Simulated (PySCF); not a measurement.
**C5H9F: runs on many settings**

Which settings matter for C5H9F (`C/C=C(/F)CC`)?

Programs: PySCF 2.14.0, with density-fitted response routines of our own. Each step states its level of theory. These are calculated values for one molecule, in the gas phase or a continuum, unless marked as measured. Atoms are numbered from 0 throughout.

### 1 The molecule as given

15 atoms, charge 0, multiplicity 1; geometry from: GFN2-xTB.

Bonds of the start (Å): C0–C1 1.49, C1–C2 1.32, C2–F3 1.36, C2–C4 1.49, C4–C5 1.53, C0–H6 1.09, C0–H7 1.09, C0–H8 1.09, C1–H9 1.08, C4–H10 1.09, C4–H11 1.09, C5–H12 1.09, C5–H13 1.09, C5–H14 1.09.

### 2 Shielding tensors: PBE0/pcSseg-1

Job settings and geometry (Å):

```
{"job": {"kind": "nmr", "xc": "PBE0", "basis": "pcSseg-1"}, "charge": 0, "multiplicity": 1}
C      1.794840     0.452174     0.990038
C      0.942070     1.184082     0.010560
C     -0.022742     0.663862    -0.729742
F     -0.707376     1.504655    -1.557800
C     -0.535845    -0.737930    -0.808119
C     -1.802320    -0.906881     0.034273
H      1.514485    -0.593054     1.074131
H      2.840785     0.513549     0.689525
H      1.706403     0.916155     1.972015
H      1.145245     2.241493    -0.092026
H     -0.767364    -0.955684    -1.853364
H      0.232879    -1.433773    -0.474158
H     -2.558769    -0.191630    -0.279772
H     -2.203702    -1.910497    -0.083610
H     -1.583003    -0.738530     1.086135
```

Level: GIAO PBE0/pcSseg-1 NMR shielding, non-relativistic, gas phase.

Started as:

```console
> OMP_NUM_THREADS=1 python probes_run.py task.json out
```

One launch serves the whole session: the jobs run in the order shown.

The program printed:

```text
coarse grid: 12096 points
cycle   1  E = -295.3040035696  dE =  5.556e-01  |g| = 5.278e-01  |ddm| = 3.280e+00
cycle   2  E = -295.2785432897  dE =  2.546e-02  |g| = 6.678e-01  |ddm| = 8.254e-01
cycle   3  E = -295.3603453304  dE = -8.180e-02  |g| = 8.250e-02  |ddm| = 4.613e-01
cycle   4  E = -295.3617439259  dE = -1.399e-03  |g| = 3.347e-02  |ddm| = 9.315e-02
cycle   5  E = -295.3620042985  dE = -2.604e-04  |g| = 8.625e-03  |ddm| = 3.000e-02
cycle   6  E = -295.3620172909  dE = -1.299e-05  |g| = 3.800e-03  |ddm| = 9.393e-03
cycle   7  E = -295.3620203873  dE = -3.096e-06  |g| = 5.321e-04  |ddm| = 3.129e-03
final grid: 115992 points
cycle   8  E = -295.4045748896  dE = -3.448e-05  |g| = 8.507e-03  |ddm| = 2.571e-02
cycle   9  E = -295.4045668066  dE =  8.083e-06  |g| = 1.086e-02  |ddm| = 1.437e-02
cycle  10  E = -295.4045921966  dE = -2.539e-05  |g| = 1.274e-03  |ddm| = 8.056e-03
cycle  11  E = -295.4045924472  dE = -2.506e-07  |g| = 1.714e-04  |ddm| = 9.967e-04
cycle  12  E = -295.4045924514  dE = -4.208e-09  |g| = 5.971e-05  |ddm| = 1.538e-04
cycle  13  E = -295.4045924522  dE = -7.904e-10  |g| = 2.186e-05  |ddm| = 6.492e-05
converged SCF energy = -295.4045924522

GIAO shielding tensors (ppm)
atom      isotropic    diamagn.    paramagn.     s11        s22        s33       span
  0 C      172.933     248.886     -75.953    162.051    171.705    185.043     22.992
  1 C       80.182     258.834    -178.652    -12.489     98.500    154.536    167.025
  2 C       14.417     253.587    -239.170    -87.640     65.015     65.877    153.517
  3 F      273.936     477.516    -203.580    193.606    297.747    330.454    136.847
  4 C      160.803     249.040     -88.237    149.071    160.908    172.429     23.359
  5 C      171.466     247.201     -75.735    156.663    171.193    186.542     29.880
  6 H       30.162      32.089      -1.927     25.708     30.954     33.823      8.115
  7 H       29.907      28.397       1.510     25.450     27.329     36.941     11.491
  8 H       29.920      29.269       0.651     25.729     27.446     36.585     10.856
  9 H       26.468      31.424      -4.956     23.457     26.559     29.390      5.933
 10 H       29.603      29.803      -0.200     25.584     27.951     35.274      9.691
 11 H       29.231      32.195      -2.964     25.282     28.831     33.581      8.299
 12 H       30.273      29.485       0.788     25.869     29.161     35.789      9.920
 13 H       30.608      28.711       1.896     26.293     27.637     37.893     11.601
 14 H       30.726      30.669       0.057     26.401     29.764     36.012      9.610
```

Wall time 9.9 s (1 thread of AMD EPYC 9R14, shared host); peak memory 0.71 GiB.

Shifts follow as δ = σ(reference) − σ, with reference shieldings (ppm) from runs at the same level and on the same kind of geometry: ¹H TMS 31.72, ¹³C TMS 186.9, ¹⁹F CFCl3 170.9. The references are single molecules in the gas phase, so shifts against H2O, NH3, PH3, H3PO4 or CFCl3 are not on the usual liquid scales and can be off by tens of ppm. Atoms listed in one row are averaged.

```csv
atoms,environment,σ (ppm),δ (ppm),δ scaled to CDCl3
C2,fully substituted alkene carbon bonded to F,14.4,172.5,166.5
C1,alkene CH,80.2,106.7,102.3
C4,allylic sp3 CH2,160.8,26.1,23.6
C5,methyl carbon,171.5,15.5,13.2
C0,allylic methyl carbon,172.9,14.0,11.7
H9,hydrogen on an alkene CH,26.47,5.25,5.05
"H10, H11",hydrogen on an allylic sp3 CH2,29.42,2.30,2.27
"H6, H7, H8",hydrogen on an allylic methyl carbon,30.00,1.72,1.73
"H12, H13, H14",hydrogen on a methyl carbon,30.54,1.18,1.22
F3,vinylic fluorine,273.9,-103.0,–
```

The scaled column applies a straight-line fit of computed shieldings to shifts measured in CDCl3; 19F shifts take a fit of their own (root-mean-square error 0.16 ppm for H, 1.9 ppm for C).

Charges from the same density, by scheme (e):

```csv
atoms,Mulliken,IAO,Hirshfeld,ESP fit
C0,-0.21,-0.42,-0.11,-0.40
C1,-0.28,-0.21,-0.08,-0.05
C2,0.20,0.28,0.08,-0.13
F3,-0.30,-0.29,-0.10,-0.15
C4,-0.25,-0.28,-0.07,0.29
C5,-0.28,-0.41,-0.12,-0.34
```

Mayer bond orders: C0–C1 1.06, C1–C2 1.90, C2–F3 0.89, C2–C4 1.04, C4–C5 1.03.

### 3 Ultraviolet spectrum: PBE0/def2-SVPD

The job, as its differences from that of step 2:

```diff
@@ -1,2 +1,2 @@
-{"job": {"kind": "nmr", "xc": "PBE0", "basis": "pcSseg-1"}, "charge": 0, "multiplicity": 1}
+{"job": {"kind": "uv", "xc": "PBE0", "basis": "def2-SVPD", "nstates": 6, "ntriplets": 2}, "charge": 0, "multiplicity": 1}
 C      1.794840     0.452174     0.990038
```

With the program's defaults for keys left out, this is: TDDFT PBE0/def2-SVPD, vertical, gas phase, core orbitals frozen in the response.

The program printed:

```text
coarse grid: 12096 points
cycle   1  E = -295.1417568506  dE =  5.023e-01  |g| = 4.931e-01  |ddm| = 5.587e+00
cycle   2  E = -295.1174248795  dE =  2.433e-02  |g| = 6.238e-01  |ddm| = 1.373e+00
cycle   3  E = -295.1940124740  dE = -7.659e-02  |g| = 8.031e-02  |ddm| = 6.911e-01
cycle   4  E = -295.1953538379  dE = -1.341e-03  |g| = 3.236e-02  |ddm| = 1.631e-01
cycle   5  E = -295.1956065924  dE = -2.528e-04  |g| = 8.098e-03  |ddm| = 5.508e-02
cycle   6  E = -295.1956178019  dE = -1.121e-05  |g| = 3.913e-03  |ddm| = 1.731e-02
cycle   7  E = -295.1956212151  dE = -3.413e-06  |g| = 4.510e-04  |ddm| = 5.941e-03
final grid: 115992 points
cycle   8  E = -295.2380039559  dE = -3.500e-05  |g| = 8.340e-03  |ddm| = 1.357e-01
cycle   9  E = -295.2379952446  dE =  8.711e-06  |g| = 1.075e-02  |ddm| = 2.778e-02
cycle  10  E = -295.2380208414  dE = -2.560e-05  |g| = 1.262e-03  |ddm| = 1.353e-02
cycle  11  E = -295.2380211192  dE = -2.778e-07  |g| = 1.592e-04  |ddm| = 1.322e-03
cycle  12  E = -295.2380211233  dE = -4.173e-09  |g| = 6.103e-05  |ddm| = 3.980e-04
cycle  13  E = -295.2380211241  dE = -7.990e-10  |g| = 2.862e-05  |ddm| = 1.599e-04
converged SCF energy = -295.2380211241

Static polarisability (au): isotropic 63.094, principal 51.662 58.780 78.840

Singlet excitations
state   eV       nm        f      main configurations
  1   6.4779    191.4   0.03335   H->L 0.60, H->L+1 0.38
  2   7.0425    176.1   0.17717   H->L+1 0.34, H->L+2 0.33, H->L 0.25
  3   7.3138    169.5   0.14750   H->L+2 0.47, H->L+1 0.15, H->L+3 0.11
  4   7.4815    165.7   0.05326   H->L+4 0.83
  5   7.6023    163.1   0.03812   H->L+3 0.79, H->L+2 0.09
  6   8.0613    153.8   0.03403   H->L+5 0.80, H->L+2 0.08

Triplet excitations (Tamm-Dancoff, eV): 4.3697 6.4224
```

Wall time 14 s (1 thread of AMD EPYC 9R14, shared host); peak memory 0.78 GiB.

Frontier orbitals and where they lie:

```csv
orbital,eV,atoms
HOMO−3,-10.65,"F3 26 %, C0 24 %, C1 23 %"
HOMO−2,-9.98,"C5 26 %, C4 24 %, H14 12 %"
HOMO−1,-9.67,"C4 17 %, F3 15 %, C2 15 %"
HOMO,-6.91,"C1 34 %, C2 29 %, F3 12 %"
LUMO,0.50,"C1 18 %, C2 17 %, C5 11 %"
LUMO+1,0.89,"C0 20 %, C1 18 %, C2 16 %"
LUMO+2,1.42,"C5 15 %, C0 13 %, H8 10 %"
```

With each of the 6 states as a Gaussian band of 0.4 eV half-width at 1/e, the curve within the window shown has maxima at 171 nm (ε 14,000) L/(mol cm). Beyond the last state computed it falls off for lack of states. The curve at chosen wavelengths:

nm, ε (L/mol/cm) and a bar:
```
      148        851 ##
      150       1295 ###
      153       2087 ####
      155       2779 ######
      158       4349 #########
      160       5857 #############
      163       8633 ###################
      165      10514 #######################
      168      12731 ############################
      170      13501 ##############################
      173      13364 ##############################
      175      12472 ############################
      178      10316 #######################
      180       8638 ###################
      183       6248 ##############
      185       4922 ###########
      188       3428 #######
      190       2724 ######
      193       1968 ####
      195       1590 ###
      198       1135 ##
      200        885 ##
      203        579 #
      205        420 #
      208        245 
      210        165
```

Further results of this job:

```csv
property,computed
dipole moment (D),1.86
polarisability (Å³),9.35
HOMO–LUMO gap (eV),7.41
−ε(HOMO) (eV),6.91
```

### 4 Shielding tensors: BLYP/pcSseg-1 in cyclohexane

The job, as its differences from that of step 3:

```diff
@@ -1,2 +1,2 @@
-{"job": {"kind": "uv", "xc": "PBE0", "basis": "def2-SVPD", "nstates": 6, "ntriplets": 2}, "charge": 0, "multiplicity": 1}
+{"job": {"kind": "nmr", "xc": "BLYP", "basis": "pcSseg-1", "solvent": "cyclohexane", "pop": true, "grid": 4, "scf": {"aux": "def2-qzvpp-jkfit"}}, "charge": 0, "multiplicity": 1}
 C      1.794840     0.452174     0.990038
```

With the program's defaults for keys left out, this is: GIAO BLYP/pcSseg-1 NMR shielding, non-relativistic, IEF-PCM cyclohexane.

The program printed:

```text
final grid: 313248 points
cycle   1  E = -295.5136409262  dE =  4.155e-01  |g| = 7.113e-01  |ddm| = 3.381e+00
cycle   2  E = -295.3494886367  dE =  1.642e-01  |g| = 1.121e+00  |ddm| = 1.454e+00
cycle   3  E = -295.6200850115  dE = -2.706e-01  |g| = 1.781e-01  |ddm| = 9.263e-01
cycle   4  E = -295.6272437739  dE = -7.159e-03  |g| = 6.804e-02  |ddm| = 2.011e-01
cycle   5  E = -295.6283197978  dE = -1.076e-03  |g| = 2.172e-02  |ddm| = 6.789e-02
cycle   6  E = -295.6284132559  dE = -9.346e-05  |g| = 7.168e-03  |ddm| = 2.265e-02
cycle   7  E = -295.6284225430  dE = -9.287e-06  |g| = 2.047e-03  |ddm| = 6.649e-03
cycle   8  E = -295.6284233930  dE = -8.500e-07  |g| = 2.573e-04  |ddm| = 1.994e-03
cycle   9  E = -295.6284234083  dE = -1.532e-08  |g| = 5.069e-05  |ddm| = 2.935e-04
cycle  10  E = -295.6284234089  dE = -5.589e-10  |g| = 1.629e-05  |ddm| = 6.683e-05
converged SCF energy = -295.6284234089

GIAO shielding tensors (ppm)
atom      isotropic    diamagn.    paramagn.     s11        s22        s33       span
  0 C      163.086     248.577     -85.490    151.020    161.221    177.017     25.997
  1 C       72.475     257.998    -185.523    -14.691     88.779    143.335    158.026
  2 C        3.238     253.565    -250.327    -92.240     50.114     51.840    144.080
  3 F      255.187     478.428    -223.241    174.367    277.167    314.027    139.660
  4 C      149.601     249.588     -99.987    136.881    150.292    161.628     24.747
  5 C      161.655     245.791     -84.136    146.031    160.451    178.482     32.451
  6 H       30.176      32.987      -2.811     26.118     31.084     33.326      7.208
  7 H       29.915      28.293       1.622     25.752     27.601     36.393     10.641
  8 H       29.922      29.405       0.517     26.035     27.712     36.020      9.985
  9 H       26.649      31.629      -4.980     23.956     26.551     29.439      5.484
 10 H       29.622      29.653      -0.030     25.887     28.268     34.713      8.826
 11 H       29.126      32.786      -3.659     25.457     28.964     32.958      7.501
 12 H       30.388      29.793       0.595     26.383     29.431     35.350      8.967
 13 H       30.615      28.618       1.997     26.672     27.916     37.258     10.587
 14 H       30.787      31.285      -0.498     26.852     29.953     35.556      8.704
```

It took 20 s on 1 thread of AMD EPYC 9R14, shared host; peak memory 0.77 GiB.

In short: δ C2 175.2, C1 105.9, C4 28.8, C5 16.7, H9 5.14, H10 2.42 ppm (means over like atoms).

### 5 Nuclear shieldings: PBE0/pcSseg-1

The job, as its differences from that of step 4:

```diff
@@ -1,2 +1,2 @@
-{"job": {"kind": "nmr", "xc": "BLYP", "basis": "pcSseg-1", "solvent": "cyclohexane", "pop": true, "grid": 4, "scf": {"aux": "def2-qzvpp-jkfit"}}, "charge": 0, "multiplicity": 1}
+{"job": {"kind": "nmr", "xc": "PBE0", "basis": "pcSseg-1", "pop": false, "scf": {"conv": 1e-06}}, "charge": 0, "multiplicity": 1}
 C      1.794840     0.452174     0.990038
```

With the program's defaults for keys left out, this is: GIAO PBE0/pcSseg-1 NMR shielding, non-relativistic, gas phase.

The program printed:

```text
final grid: 115992 points
cycle   1  E = -295.3474905202  dE =  5.568e-01  |g| = 5.251e-01  |ddm| = 3.276e+00
cycle   2  E = -295.3219570370  dE =  2.553e-02  |g| = 6.675e-01  |ddm| = 8.236e-01
cycle   3  E = -295.4029737628  dE = -8.102e-02  |g| = 8.124e-02  |ddm| = 4.615e-01
cycle   4  E = -295.4043280608  dE = -1.354e-03  |g| = 3.268e-02  |ddm| = 9.148e-02
cycle   5  E = -295.4045769688  dE = -2.489e-04  |g| = 8.420e-03  |ddm| = 2.952e-02
cycle   6  E = -295.4045892398  dE = -1.227e-05  |g| = 3.817e-03  |ddm| = 9.263e-03
cycle   7  E = -295.4045923916  dE = -3.152e-06  |g| = 5.184e-04  |ddm| = 3.158e-03
cycle   8  E = -295.4045924493  dE = -5.772e-08  |g| = 1.184e-04  |ddm| = 5.496e-04
converged SCF energy = -295.4045924493

GIAO shielding tensors (ppm)
atom      isotropic    diamagn.    paramagn.     s11        s22        s33       span
  0 C      172.943     248.886     -75.943    162.060    171.717    185.051     22.992
  1 C       80.175     258.833    -178.658    -12.499     98.486    154.538    167.037
  2 C       14.409     253.590    -239.181    -87.655     65.012     65.869    153.524
  3 F      273.923     477.517    -203.594    193.594    297.738    330.438    136.843
  4 C      160.802     249.040     -88.238    149.069    160.907    172.428     23.359
  5 C      171.470     247.200     -75.730    156.669    171.195    186.545     29.876
  6 H       30.163      32.089      -1.926     25.710     30.954     33.824      8.115
  7 H       29.907      28.397       1.510     25.450     27.329     36.942     11.492
  8 H       29.920      29.269       0.652     25.730     27.446     36.586     10.856
  9 H       26.468      31.424      -4.956     23.456     26.557     29.390      5.934
 10 H       29.602      29.803      -0.200     25.582     27.951     35.274      9.692
 11 H       29.232      32.195      -2.964     25.283     28.831     33.581      8.299
 12 H       30.273      29.485       0.788     25.869     29.160     35.791      9.922
 13 H       30.608      28.711       1.896     26.293     27.637     37.893     11.600
 14 H       30.726      30.669       0.058     26.402     29.765     36.012      9.610
```

Run time: 8.5 s. Hardware: 1 thread of AMD EPYC 9R14, shared host; peak memory 0.7 GiB.

Key values: δ C2 172.5, C1 106.8, C4 26.1, C5 15.5, H9 5.25, H10 2.30 ppm (means over like atoms).

[end of part 1 of 2]
